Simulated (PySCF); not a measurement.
Gas-phase reaction: C₂HF₃ + 2 C₅H₈ (cyclic) ⇌ 3 C₂HF + 2 C₃H₇ (n-propyl)

Computed with PySCF (xtb for GFN2) and rigid-rotor harmonic-oscillator thermochemistry at 1 bar. † marks an energy on the PBE0/def2-TZVP geometry and frequencies; other levels use their own. Open shells (unrestricted): C₃H₇ (n-propyl) (multiplicity 2); the rest are closed-shell singlets. GFN2 has no spin-polarisation term. Warning, point group unlike the PBE0 one: C₃H₇ (n-propyl) (GFN2-xTB).

LDA/def2-TZVP† gives ΔH°(298 K) = 1111 kJ.

**Question.** What do PBE/def2-SVP, ωB97M-V/def2-TZVP†, GFN2-xTB give?

**Answer.** PBE/def2-SVP: 981 kJ; ωB97M-V/def2-TZVP†: 960 kJ; GFN2-xTB: 960 kJ. For scale, ΔH°(298 K) is 1111 kJ at this level, 960 kJ at ωB97M-V/def2-TZVP†, and runs from 786 to 1111 kJ over the 18 levels computed.
